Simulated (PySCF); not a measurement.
# C₅H₆O: a tour of settings

Aim: see how C₅H₆O (`CC1=CC(=O)C1`) answers to the choice of functional, basis, grid and SCF options, and what happens with inputs that are wrong on purpose.

Computed with PySCF 2.14.0, with density-fitted response routines of our own, on a single molecule in the gas phase. Atoms are numbered from 0 throughout.

## Step 1: The molecule as given

12 atoms, charge 0, multiplicity 1; geometry from: GFN2-xTB.

Bonds of the start (Å): C0–C1 1.48, C1–C2 1.35, C2–C3 1.47, C3–O4 1.20, C3–C5 1.55, C5–C1 1.52, C0–H6 1.09, C0–H7 1.09, C0–H8 1.09, C2–H9 1.07, C5–H10 1.09, C5–H11 1.09.

## Step 2: NMR shieldings: PBE0/pcSseg-1

The job: settings as JSON, then the geometry in Å.

```
{"job": {"kind": "nmr", "xc": "PBE0", "basis": "pcSseg-1", "pop": false, "grid": 4}, "charge": 0, "multiplicity": 1}
C      1.716203    -0.232380    -0.097924
C      0.242590    -0.162486    -0.030059
C     -0.759080    -1.064888    -0.052812
C     -1.786501    -0.025424     0.077161
O     -2.980828     0.024592     0.140864
C     -0.666148     1.042439     0.105618
H      2.103542    -0.796935     0.750291
H      2.030267    -0.751292    -1.003096
H      2.150702     0.763882    -0.088009
H     -0.799389    -2.135616    -0.132406
H     -0.583361     1.600118     1.037384
H     -0.666797     1.737305    -0.733038
```

Level: GIAO PBE0/pcSseg-1 NMR shielding, non-relativistic, gas phase.

Command:

```
$ OMP_NUM_THREADS=1 python probes_run.py task.json out
```

The driver reads the jobs from task.json and runs them one after another.

The log of the run:

```text
coarse grid: 10240 points
cycle   1  E = -268.8034209524  dE =  1.029e+00  |g| = 7.608e-01  |ddm| = 3.208e+00
cycle   2  E = -268.4298750842  dE =  3.735e-01  |g| = 1.573e+00  |ddm| = 2.468e+00
cycle   3  E = -268.9155616641  dE = -4.857e-01  |g| = 1.809e-01  |ddm| = 1.913e+00
cycle   4  E = -268.9232696146  dE = -7.708e-03  |g| = 5.178e-02  |ddm| = 2.044e-01
cycle   5  E = -268.9238483395  dE = -5.787e-04  |g| = 1.898e-02  |ddm| = 5.885e-02
cycle   6  E = -268.9239274196  dE = -7.908e-05  |g| = 5.675e-03  |ddm| = 1.892e-02
cycle   7  E = -268.9239347867  dE = -7.367e-06  |g| = 1.668e-03  |ddm| = 6.118e-03
final grid: 265552 points
cycle   8  E = -268.9711613516  dE = -9.988e-07  |g| = 1.377e-02  |ddm| = 2.649e-02
cycle   9  E = -268.9710431762  dE =  1.182e-04  |g| = 2.829e-02  |ddm| = 3.368e-02
cycle  10  E = -268.9711990240  dE = -1.558e-04  |g| = 1.950e-03  |ddm| = 2.396e-02
cycle  11  E = -268.9711998502  dE = -8.262e-07  |g| = 1.977e-04  |ddm| = 1.582e-03
cycle  12  E = -268.9711998541  dE = -3.886e-09  |g| = 1.470e-04  |ddm| = 3.065e-04
cycle  13  E = -268.9711998593  dE = -5.273e-09  |g| = 2.630e-05  |ddm| = 1.497e-04
cycle  14  E = -268.9711998595  dE = -1.683e-10  |g| = 8.444e-06  |ddm| = 3.580e-05
converged SCF energy = -268.9711998595

GIAO shielding tensors (ppm)
atom      isotropic    diamagn.    paramagn.     s11        s22        s33       span
  0 C      169.141     246.164     -77.024    154.296    168.075    185.051     30.755
  1 C        0.856     260.055    -259.199   -137.576    -23.159    163.303    300.880
  2 C       44.493     252.135    -207.643    -42.769     56.356    119.891    162.660
  3 C       -0.081     252.313    -252.394    -91.439     -5.159     96.354    187.793
  4 O     -253.953     396.062    -650.014   -778.656   -306.770    323.567   1102.223
  5 C      130.980     250.714    -119.734     96.865    139.009    157.066     60.200
  6 H       29.155      27.877       1.278     25.380     27.254     34.831      9.451
  7 H       29.131      27.909       1.222     25.347     27.324     34.720      9.373
  8 H       29.434      28.785       0.648     25.529     28.550     34.222      8.692
  9 H       25.812      32.934      -7.122     24.534     24.879     28.021      3.487
 10 H       28.528      29.863      -1.334     26.143     27.756     31.686      5.543
 11 H       28.527      29.834      -1.307     26.148     27.734     31.698      5.549
```

It took 16 s on 1 thread of Arm Neoverse V2, shared host; peak memory 0.62 GiB.

The references, computed at this level on geometries of the same kind, shield at (ppm): ¹H TMS 31.72, ¹³C TMS 186.9, ¹⁷O H2O 336.1. Their shielding less the atom's gives the shift. The references are single molecules in the gas phase, so shifts against H2O, NH3, PH3, H3PO4 or CFCl3 are not on the usual liquid scales and can be off by tens of ppm. Atoms listed in one row are averaged.

| atoms | environment | σ (ppm) | δ (ppm) | δ scaled to CDCl3 |
| --- | --- | --- | --- | --- |
| C3 | ketone carbonyl carbon | -0.1 | 187.0 | 180.6 |
| C1 | β carbon of a C=C–C=O unit | 0.9 | 186.1 | 179.7 |
| C2 | α carbon of a C=C–C=O unit | 44.5 | 142.4 | 137.1 |
| C5 | sp3 CH2 α to a carbonyl | 131.0 | 55.9 | 52.7 |
| C0 | allylic methyl carbon | 169.1 | 17.8 | 15.4 |
| H9 | hydrogen on an α carbon of a C=C–C=O unit | 25.81 | 5.91 | 5.67 |
| H10, H11 | hydrogen on an sp3 CH2 α to a carbonyl | 28.53 | 3.19 | 3.11 |
| H6, H7, H8 | hydrogen on an allylic methyl carbon | 29.24 | 2.48 | 2.44 |
| O4 | ketone oxygen | -254.0 | 590.0 | – |

The scaled column applies a straight-line fit of computed shieldings to shifts measured in CDCl3 (root-mean-square error 0.16 ppm for H, 1.9 ppm for C).

Ring of atoms C1, C2, C3, C5: NICS(0) 5.3, NICS(1) -2.6, NICS(1)zz 0.9 ppm (means of both faces).

## Step 3: J couplings: PBE/3-21G

Same as in step 2 but for these lines:

```diff
@@ -1,2 +1,2 @@
-{"job": {"kind": "nmr", "xc": "PBE0", "basis": "pcSseg-1", "pop": false, "grid": 4}, "charge": 0, "multiplicity": 1}
+{"job": {"kind": "j", "xc": "PBE", "basis": "3-21G"}, "charge": 0, "multiplicity": 1}
 C      1.716203    -0.232380    -0.097924
```

Method: PBE/3-21G indirect spin-spin coupling, non-relativistic, gas phase.

The log of the run:

```text
coarse grid: 10240 points
cycle   1  E = -267.3183752366  dE =  7.642e-01  |g| = 8.267e-01  |ddm| = 3.809e+00
cycle   2  E = -264.8251253461  dE =  2.493e+00  |g| = 2.747e+00  |ddm| = 3.914e+00
cycle   3  E = -267.3000773890  dE = -2.475e+00  |g| = 7.482e-01  |ddm| = 3.780e+00
cycle   4  E = -267.4611280375  dE = -1.611e-01  |g| = 9.991e-02  |ddm| = 9.958e-01
cycle   5  E = -267.4556829517  dE =  5.445e-03  |g| = 1.708e-01  |ddm| = 3.275e-01
cycle   6  E = -267.4634044595  dE = -7.722e-03  |g| = 3.818e-02  |ddm| = 2.259e-01
cycle   7  E = -267.4637683523  dE = -3.639e-04  |g| = 1.009e-02  |ddm| = 4.407e-02
cycle   8  E = -267.4637974589  dE = -2.911e-05  |g| = 1.909e-03  |ddm| = 1.647e-02
cycle   9  E = -267.4637981973  dE = -7.383e-07  |g| = 5.638e-04  |ddm| = 3.338e-03
final grid: 99480 points
cycle  10  E = -267.4911984825  dE = -5.640e-06  |g| = 1.269e-02  |ddm| = 2.734e-02
cycle  11  E = -267.4909727475  dE =  2.257e-04  |g| = 3.478e-02  |ddm| = 5.255e-02
cycle  12  E = -267.4912289974  dE = -2.562e-04  |g| = 5.172e-03  |ddm| = 4.269e-02
cycle  13  E = -267.4912349836  dE = -5.986e-06  |g| = 7.342e-04  |ddm| = 5.860e-03
cycle  14  E = -267.4912350909  dE = -1.074e-07  |g| = 3.221e-04  |ddm| = 1.128e-03
cycle  15  E = -267.4912351201  dE = -2.920e-08  |g| = 7.550e-05  |ddm| = 4.763e-04
cycle  16  E = -267.4912351217  dE = -1.546e-09  |g| = 6.791e-06  |ddm| = 1.052e-04
cycle  17  E = -267.4912351217  dE = -6.821e-12  |g| = 3.791e-06  |ddm| = 1.041e-05
converged SCF energy = -267.4912351217

Indirect spin-spin couplings (Hz)
  i      j    bonds     total        FC       PSO       DSO        SD
  0 C    1 C    1     32.274    33.200    -1.151     0.226         -
  0 C    2 C    2     -0.261     0.147    -0.356    -0.053         -
  0 C    3 C    3      7.509     7.558     0.016    -0.065         -
  0 C    4 O    4      0.312     0.227     0.039     0.046         -
  0 C    5 C    2      1.405     1.524    -0.093    -0.027         -
  0 C    6 H    1     98.064    96.137     1.214     0.714         -
  0 C    7 H    1     98.243    96.325     1.206     0.712         -
  0 C    8 H    1    101.152    99.294     1.150     0.708         -
  0 C    9 H    3      0.891     1.081     0.001    -0.191         -
  0 C   10 H    3      0.375     0.460     0.060    -0.145         -
  0 C   11 H    3      0.370     0.456     0.062    -0.148         -
  1 C    2 C    1     51.755    57.630    -6.119     0.244         -
  1 C    3 C    2     -3.697    -3.733    -0.059     0.095         -
  1 C    4 O    3     -1.419    -2.451     0.967     0.064         -
  1 C    5 C    1     30.235    30.399    -0.414     0.250         -
  1 C    6 H    2     -6.629    -6.547    -0.025    -0.057         -
  1 C    7 H    2     -6.340    -6.218    -0.058    -0.063         -
  1 C    8 H    2     -5.412    -5.051    -0.292    -0.070         -
  1 C    9 H    2     -3.021    -1.477    -1.036    -0.507         -
  1 C   10 H    2     -5.538    -5.526     0.105    -0.117         -
  1 C   11 H    2     -5.526    -5.515     0.107    -0.117         -
  2 C    3 C    1     36.597    37.934    -1.634     0.296         -
  2 C    4 O    2     -0.734    -1.088     0.308     0.046         -
  2 C    5 C    2     15.527    15.621    -0.107     0.014         -
  2 C    6 H    3      4.366     4.616    -0.129    -0.121         -
  2 C    7 H    3      4.118     4.378    -0.156    -0.103         -
  2 C    8 H    3      4.226     4.563     0.129    -0.467         -
  2 C    9 H    1    109.935   108.786     0.179     0.971         -
  2 C   10 H    3      6.348     6.789    -0.019    -0.421         -
  2 C   11 H    3      6.286     6.727    -0.019    -0.421         -
  3 C    4 O    1     23.098    10.279    12.941    -0.122         -
  3 C    5 C    1     24.978    24.708    -0.011     0.282         -
  3 C    6 H    4     -1.680    -1.501     0.050    -0.229         -
  3 C    7 H    4     -1.585    -1.405     0.055    -0.235         -
  3 C    8 H    4     -0.605    -0.475     0.111    -0.241         -
  3 C    9 H    2     -0.480     0.021    -0.194    -0.306         -
  3 C   10 H    2     -4.677    -4.796     0.133    -0.013         -
  3 C   11 H    2     -4.678    -4.797     0.134    -0.015         -
  4 O    5 C    2     -1.232    -1.541     0.269     0.040         -
  4 O    6 H    5     -0.481    -0.759     0.126     0.152         -
  4 O    7 H    5     -0.411    -0.683     0.119     0.153         -
  4 O    8 H    5      0.155    -0.050     0.048     0.158         -
  4 O    9 H    3      0.504     0.119     0.220     0.165         -
  4 O   10 H    3      0.230    -0.020     0.107     0.144         -
  4 O   11 H    3      0.230    -0.021     0.106     0.145         -
  5 C    6 H    3      1.372     1.545     0.113    -0.286         -
  5 C    7 H    3      1.731     1.918     0.121    -0.308         -
  5 C    8 H    3      2.891     2.836    -0.029     0.083         -
  5 C    9 H    3     10.991    11.458     0.141    -0.608         -
  5 C   10 H    1    104.357   102.475     0.920     0.962         -
  5 C   11 H    1    104.476   102.596     0.919     0.961         -
  6 H    7 H    2    -17.316   -16.118     1.216    -2.414         -
  6 H    8 H    2    -12.829   -11.441     1.173    -2.561         -
  6 H    9 H    4     -1.901    -1.646     0.029    -0.284         -
  6 H   10 H    4     -1.706    -1.307     0.178    -0.576         -
  6 H   11 H    4     -2.344    -1.434     0.658    -1.569         -
  7 H    8 H    2    -12.366   -10.955     1.171    -2.582         -
  7 H    9 H    4     -1.670    -1.471    -0.015    -0.185         -
  7 H   10 H    4     -2.291    -1.360     0.669    -1.599         -
  7 H   11 H    4     -1.659    -1.194     0.233    -0.698         -
  8 H    9 H    4     -1.397    -0.304     0.645    -1.738         -
  8 H   10 H    4     -0.230    -0.321    -0.127     0.217         -
  8 H   11 H    4     -0.200    -0.329    -0.157     0.287         -
  9 H   10 H    4     -2.180    -0.816     0.747    -2.111         -
  9 H   11 H    4     -2.199    -0.835     0.748    -2.112         -
 10 H   11 H    2    -13.219   -12.359     1.295    -2.155         -
```

Wall time 4.7 s (1 thread of Arm Neoverse V2, shared host).

This basis has no tight s functions, so the Fermi-contact terms are rough.

Couplings of 1 Hz or more over one to four bonds, nine at most for each number, with means over like pairs (isotopes 13C, 1H, 17O):

| pair | bonds | J (Hz) | Fermi contact (Hz) |
| --- | --- | --- | --- |
| C2–H9 | 1 | 109.9 | 108.8 |
| C5–H10 | 1 | 104.4 | 102.5 |
| C0–H6 | 1 | 99.2 | 97.3 |
| C1–C2 | 1 | 51.8 | 57.6 |
| C2–C3 | 1 | 36.6 | 37.9 |
| C0–C1 | 1 | 32.3 | 33.2 |
| C1–C5 | 1 | 30.2 | 30.4 |
| C3–C5 | 1 | 25.0 | 24.7 |
| C3–O4 | 1 | 23.1 | 10.3 |
| C2–C5 | 2 | 15.5 | 15.6 |
| H6–H7 | 2 | -14.2 | -12.8 |
| H10–H11 | 2 | -13.2 | -12.4 |
| C1–H6 | 2 | -6.1 | -5.9 |
| C1–H10 | 2 | -5.5 | -5.5 |
| C3–H10 | 2 | -4.7 | -4.8 |
| C1–C3 | 2 | -3.7 | -3.7 |
| C1–H9 | 2 | -3.0 | -1.5 |
| C0–C5 | 2 | 1.4 | 1.5 |
| C5–H9 | 3 | 11.0 | 11.5 |
| C0–C3 | 3 | 7.5 | 7.6 |
| C2–H10 | 3 | 6.3 | 6.8 |
| C2–H6 | 3 | 4.2 | 4.5 |
| C5–H6 | 3 | 2.0 | 2.1 |
| C1–O4 | 3 | -1.4 | -2.5 |
| H9–H10 | 4 | -2.2 | -0.8 |
| H6–H9 | 4 | -1.7 | -1.1 |
| H6–H10 | 4 | -1.4 | -1.0 |
| C3–H6 | 4 | -1.3 | -1.1 |

The spin-dipole term was not solved, so all couplings lack that part.

The response was solved for the nuclei of C, H alone, so couplings that need other nuclei can be missing.

Quadrupole couplings from the field gradients of the same density:

| atom | isotope | eQq/h (MHz) | η |
| --- | --- | --- | --- |
| O4 | 17O | 9.557 | 0.42 |

Joined with the shifts from before (PBE0/pcSseg-1, unscaled), the couplings predict the line list below for 600 MHz.

¹H NMR δ 5.91 (sext, J = 1.9 Hz, 1H), 3.19 (dq, J = 2.2, 1.4 Hz, 2H), 2.48 (q, J = 1.5 Hz, 3H). The letters are first-order; like nuclei with unlike couplings give more lines.

(Continued in part 2 of 2.)
